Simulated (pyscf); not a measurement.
Optimised with ωB97X-D3(BJ)/def2-SVP in PySCF.

Question: Estimate by transition-state theory (the high-pressure limit) the rate constant of H₃C–O–Ru(=O)(=O)(=O)–OH -> O=Ru(=O)(=O)=O + methanol (H₃C–OH) (singlet surface; O–Ru, H–O broken, H–O formed) at 900 K, with ωB97M-D3(BJ)/def2-TZVP energies (ideal gas, 1 atm, RRHO with modes under 100 cm⁻¹ raised to 100, one conformer, R ln 2 for chiral ones without a mode under 150 cm⁻¹; no tunnelling).

Answer: The electronic barrier is 9.3 kcal/mol and the thermal terms add -2.8, so ΔG‡ = 6.5 kcal/mol. With k_BT/h = 1.88e+13 s⁻¹ and RT = 1.788 kcal/mol, k = 5.0e+11 s⁻¹, a half-life of 1.4e-12 s through this channel alone. Wigner's tunnelling factor for 1149i cm⁻¹ would be 1.14. A shift of 1 kcal/mol in the barrier changes k by a factor 1.7. On the product side the descent ends in a complex (not fully relaxed), 6.0 kcal/mol under the separated species and 35.4 kcal/mol under the saddle at ωB97X-D3(BJ)/def2-TZVP. One saddle was located; it need not be the lowest between these sides. 2 of the closed-shell references are unstable towards spin polarisation; treat their single-reference values with care. Elements past Kr carry the def2 core potentials, without spin-orbit coupling.
